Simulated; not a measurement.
# C2H6O + H2: molecular dynamics, part 2 of 2

The plan is to follow the two partners and see whether they stay together, part or react. The start is relaxed first. Runs: 150 steps of 0.5 fs at constant energy, with velocities drawn for 100 K; 150 steps of 0.25 fs at constant energy (fourth-order Milne integrator), with velocities drawn for 200 K. SMILES of the start: COC.[H][H].

RKS PBE0/6-31G*.

### 9 The output, continued: dynamics from the last frame of an earlier run

The log, continued, shortened:

```text
md step    75: t =    18.75 fs  T =    65.9 K  F+E_penalty+E_count = -4244.87727462 eV  E_kin = 0.076609 eV  conserved = -4244.80066575 eV  (12 SCF iters)
[...]
md step    94: t =    23.50 fs  T =   126.1 K  F+E_penalty+E_count = -4244.94739518 eV  E_kin = 0.146731 eV  conserved = -4244.80066436 eV  (13 SCF iters)
[...]
md step   113: t =    28.25 fs  T =   118.3 K  F+E_penalty+E_count = -4244.93832541 eV  E_kin = 0.137660 eV  conserved = -4244.80066563 eV  (13 SCF iters)
[...]
md step   132: t =    33.00 fs  T =   108.4 K  F+E_penalty+E_count = -4244.92677549 eV  E_kin = 0.126108 eV  conserved = -4244.80066745 eV  (13 SCF iters)
[...]
md step   149: t =    37.25 fs  T =   122.5 K  F+E_penalty+E_count = -4244.94316161 eV  E_kin = 0.142496 eV  conserved = -4244.80066540 eV  (13 SCF iters)
[...]
Atom 2 at     0.895701     0.150257    -0.766447 Å, force    -0.092221     0.644835     0.346923 eV/Å
Atom 3 at    -1.587123    -0.321794    -1.392346 Å, force    -0.124758    -0.248158     0.432595 eV/Å
Atom 4 at    -2.216036    -0.017991     0.260481 Å, force    -0.063312     0.487390     0.164328 eV/Å
Atom 5 at    -1.092901    -1.323055     0.018002 Å, force     0.192671    -0.552923     0.000469 eV/Å
Atom 6 at     0.717858     0.132539    -1.841606 Å, force    -0.036283    -0.662055    -0.388214 eV/Å
Atom 7 at     1.646127     0.928498    -0.641853 Å, force     0.113593     0.234246     0.332882 eV/Å
Atom 8 at     1.325825    -0.780271    -0.353013 Å, force    -0.311659    -0.062190    -0.351767 eV/Å
Atom 9 at     2.371286     0.537783     2.343232 Å, force     0.038067    -0.014413    -0.046035 eV/Å
Atom 10 at     1.943338     0.706473     2.925045 Å, force    -0.037804     0.013546     0.044284 eV/Å
Dipole moment:     0.018417    -0.226447    -0.146636 e Å
Checks for a lower state left out: stability, starts, cluster_reference, orbital_swaps, neighbouring_geometries, increment
```

Wall time 3 min (1 thread of Arm Neoverse V2, shared host); peak memory 0.1 GiB.

### 10 What the atoms did

The trajectory, every 6 steps (energies from step 0):

| time (fs) | T (K) | potential energy change (meV/atom) | total energy change (meV/atom) | closest contact of the partners (Å) |
| --- | --- | --- | --- | --- |
| 0.0 | 200 | 0.0 | 0.00 | 2.88 |
| 1.5 | 149 | 5.3 | 0.00 | 2.91 |
| 3.0 | 106 | 9.9 | 0.00 | 2.95 |
| 4.5 | 101 | 10.5 | 0.00 | 2.99 |
| 6.0 | 98 | 10.8 | 0.00 | 3.04 |
| 7.5 | 100 | 10.6 | 0.00 | 3.09 |
| 9.0 | 138 | 6.5 | 0.00 | 3.14 |
| 10.5 | 181 | 2.0 | 0.00 | 3.18 |
| 12.0 | 165 | 3.7 | 0.00 | 3.22 |
| 13.5 | 127 | 7.7 | 0.00 | 3.25 |
| 15.0 | 118 | 8.7 | 0.00 | 3.26 |
| 16.5 | 99 | 10.7 | 0.00 | 3.23 |
| 18.0 | 69 | 13.8 | 0.00 | 3.20 |
| 19.5 | 75 | 13.2 | 0.00 | 3.18 |
| 21.0 | 116 | 8.8 | 0.00 | 3.15 |
| 22.5 | 135 | 6.9 | 0.00 | 3.14 |
| 24.0 | 122 | 8.2 | 0.00 | 3.13 |
| 25.5 | 132 | 7.2 | 0.00 | 3.12 |
| 27.0 | 137 | 6.7 | 0.00 | 3.12 |
| 28.5 | 114 | 9.1 | 0.00 | 3.13 |
| 30.0 | 99 | 10.6 | 0.00 | 3.14 |
| 31.5 | 105 | 10.1 | 0.00 | 3.14 |
| 33.0 | 108 | 9.7 | 0.00 | 3.14 |
| 34.5 | 92 | 11.4 | 0.00 | 3.13 |
| 36.0 | 94 | 11.2 | 0.00 | 3.11 |
| 37.5 | 128 | 7.6 | 0.00 | 3.10 |

time (fs), T (K) and a bar:
```
      0.0        200 ##############################
      1.8        140 ################
      3.2        104 ########
      5.0        100 #######
      6.5         96 ######
      8.2        115 ##########
      9.8        164 ######################
     11.5        177 #########################
     13.0        137 ################
     14.8        118 ###########
     16.2        104 ########
     18.0         69 
     19.5         75 #
     21.2        123 ############
     22.8        134 ###############
     24.5        122 ############
     26.0        137 ################
     27.8        127 #############
     29.2        104 ########
     31.0        102 #######
     32.5        109 #########
     34.2         95 ######
     35.8         91 #####
     37.5        128 #############
```

### 11 Frames from the trajectory

Extended XYZ, with forces in eV/Å:

```xyz
11
time_fs=4.8 T=101 dE=0.1156
C    -1.331   -0.317   -0.274    0.757    0.650   -1.325
O    -0.235    0.581   -0.087   -1.375   -0.376    0.852
C     0.881    0.157   -0.780    0.225   -0.304   -0.855
H    -1.558   -0.356   -1.363   -0.251    0.127    0.310
H    -2.232   -0.017    0.275    0.457    0.148    0.112
H    -1.012   -1.321   -0.037   -0.053   -0.679    0.584
H     0.667    0.087   -1.866    0.147    0.439   -0.034
H     1.657    0.901   -0.570    0.123   -0.305   -0.206
H     1.222   -0.876   -0.556   -0.007    0.297    0.588
H     2.320    0.614    2.659   -0.437    0.005   -0.135
H     1.604    0.628    2.414    0.414   -0.004    0.111
11
time_fs=9.5 T=156 dE=0.0511
C    -1.311   -0.309   -0.287    0.682   -1.144   -0.291
O    -0.248    0.582   -0.084   -0.540   -0.115    0.659
C     0.872    0.148   -0.775    0.044    0.116   -1.448
H    -1.557   -0.338   -1.354   -0.249   -0.027   -0.240
H    -2.197   -0.032    0.272   -0.015    0.342    0.306
H    -1.013   -1.365   -0.011   -0.290    0.787   -0.035
H     0.666    0.115   -1.884    0.128   -0.027    0.626
H     1.655    0.889   -0.627    0.238   -0.048    0.197
H     1.209   -0.864   -0.496    0.018    0.115    0.250
H     2.359    0.600    2.595    0.256   -0.017    0.046
H     1.627    0.643    2.518   -0.271    0.018   -0.069
11
time_fs=14.0 T=121 dE=0.0914
C    -1.285   -0.315   -0.307   -1.893    0.643    0.385
O    -0.267    0.582   -0.074    0.951    0.231   -0.195
C     0.865    0.142   -0.787    0.723    0.825    1.368
H    -1.600   -0.325   -1.369    0.067   -0.136    0.143
H    -2.151    0.012    0.312    0.333   -0.095   -0.440
H    -1.053   -1.316    0.023    0.349   -0.793    0.025
H     0.681    0.139   -1.838   -0.308   -0.482   -1.183
H     1.688    0.861   -0.647   -0.237   -0.043    0.283
H     1.199   -0.828   -0.393    0.026   -0.150   -0.366
H     2.393    0.586    2.538   -0.269    0.024    0.046
H     1.648    0.657    2.607    0.259   -0.025   -0.067
11
time_fs=18.8 T=66 dE=0.1561
C    -1.283   -0.317   -0.321   -0.815   -0.649    0.849
O    -0.274    0.584   -0.066    1.523    0.058   -1.027
C     0.868    0.148   -0.787   -0.195    0.038   -0.262
H    -1.632   -0.337   -1.367    0.253   -0.082   -0.028
H    -2.079    0.051    0.300   -0.989   -0.046    0.244
H    -1.047   -1.353    0.045   -0.002    0.495   -0.483
H     0.659    0.079   -1.910    0.265   -0.102    1.285
H     1.691    0.836   -0.617    0.006    0.408   -0.023
H     1.192   -0.816   -0.356   -0.039   -0.118   -0.538
H     2.405    0.574    2.482   -0.166    0.022    0.071
H     1.693    0.671    2.693    0.162   -0.024   -0.087
11
time_fs=23.5 T=126 dE=0.0859
C    -1.301   -0.323   -0.319   -0.923    0.849    0.937
O    -0.264    0.587   -0.070    0.202   -0.334   -0.762
C     0.870    0.156   -0.785    0.450   -0.021    1.617
H    -1.617   -0.364   -1.371    0.109    0.138   -0.125
H    -2.148    0.060    0.296    0.307   -0.557   -0.431
H    -1.031   -1.338   -0.009   -0.003   -0.229    0.156
H     0.671   -0.002   -1.821   -0.178    0.348   -1.258
H     1.680    0.874   -0.592   -0.187   -0.114   -0.311
H     1.184   -0.831   -0.415    0.225   -0.081    0.188
H     2.401    0.563    2.438    0.277   -0.050   -0.118
H     1.752    0.681    2.764   -0.279    0.049    0.107
11
time_fs=28.0 T=123 dE=0.0899
C    -1.328   -0.320   -0.305    1.199   -0.025   -1.067
O    -0.251    0.586   -0.084   -1.154   -0.372    0.171
C     0.877    0.161   -0.766   -0.140   -1.084   -1.116
H    -1.580   -0.365   -1.390   -0.001    0.177    0.345
H    -2.200   -0.013    0.243   -0.312    0.266    0.475
H    -1.020   -1.344   -0.044   -0.160   -0.009    0.304
H     0.670   -0.010   -1.864    0.164    0.598    0.590
H     1.650    0.907   -0.619    0.286    0.059   -0.053
H     1.214   -0.852   -0.448    0.119    0.393    0.357
H     2.403    0.552    2.395   -0.322    0.075    0.249
H     1.801    0.693    2.829    0.322   -0.076   -0.257
11
time_fs=32.8 T=109 dE=0.1056
C    -1.342   -0.316   -0.302    0.815   -0.363    0.027
O    -0.251    0.580   -0.095   -1.317   -0.130    0.894
C     0.884    0.153   -0.759    0.357    0.522   -0.911
H    -1.550   -0.336   -1.371   -0.388   -0.078   -0.405
H    -2.269   -0.055    0.249    0.817    0.334   -0.091
H    -1.041   -1.351   -0.022   -0.203    0.332    0.053
H     0.691    0.083   -1.847    0.035   -0.239    0.007
H     1.653    0.936   -0.658   -0.140   -0.279    0.277
H     1.271   -0.814   -0.413    0.023   -0.098    0.153
H     2.386    0.545    2.368    0.117   -0.035   -0.105
H     1.874    0.700    2.879   -0.117    0.034    0.101
11
time_fs=37.5 T=128 dE=0.0840
C    -1.339   -0.316   -0.305    0.382    0.296   -0.953
O    -0.268    0.572   -0.096   -0.060   -0.137    0.417
C     0.896    0.150   -0.766   -0.092    0.645    0.347
H    -1.587   -0.322   -1.392   -0.125   -0.248    0.433
H    -2.216   -0.018    0.261   -0.063    0.487    0.164
H    -1.093   -1.323    0.018    0.193   -0.553    0.001
H     0.718    0.133   -1.842   -0.036   -0.662   -0.388
H     1.646    0.928   -0.642    0.114    0.234    0.333
H     1.326   -0.780   -0.353   -0.312   -0.062   -0.352
H     2.371    0.538    2.343    0.038   -0.014   -0.046
H     1.943    0.707    2.925   -0.038    0.013    0.044
```

On run 2: The temperature starts at 200 K and averages 111 K in the second half, where it ranges from 66 to 139 K. The total energy strays from its start by at most 0.00 meV/atom, under 0.1 % of the mean kinetic energy, which is good for a step of 0.25 fs. The bonds all hold. The partners' closest contact goes from 2.88 to 3.10 Å; so short a run doesn't show whether they stay bound.

### 12 What came out

The summary covers parts 1 to 2.

| quantity | value |
| --- | --- |
| relaxation of the start | 16 moves, 0.077 eV lower |
| run 1: length | 150 steps of 0.5 fs |
| run 1: temperature, first and last step | 100 and 47 K |
| run 1: temperature, second half | mean 52 K, from 31 to 76 K |
| run 1: potential energy, second half | +5 meV/atom from this run's first step |
| run 1: largest change of the total energy | 0.05 meV/atom |
| run 1: bonds formed or broken | 0 |
| run 2: length | 150 steps of 0.25 fs |
| run 2: temperature, first and last step | 200 and 128 K |
| run 2: temperature, second half | mean 111 K, from 66 to 139 K |
| run 2: potential energy, second half | +9 meV/atom from this run's first step |
| run 2: largest change of the total energy | 0.00 meV/atom |
| run 2: bonds formed or broken | 0 |

In words: Mean temperatures of the second halves: 52 K, 111 K. No bond formed or broke in any run. In the last run: the partners' closest contact goes from 2.88 to 3.10 Å; so short a run doesn't show whether they stay bound. A run of 38 fs with 11 atoms shows the motion but fixes no equilibrium value. The nuclei move classically, without zero-point motion, which matters most for hydrogen.
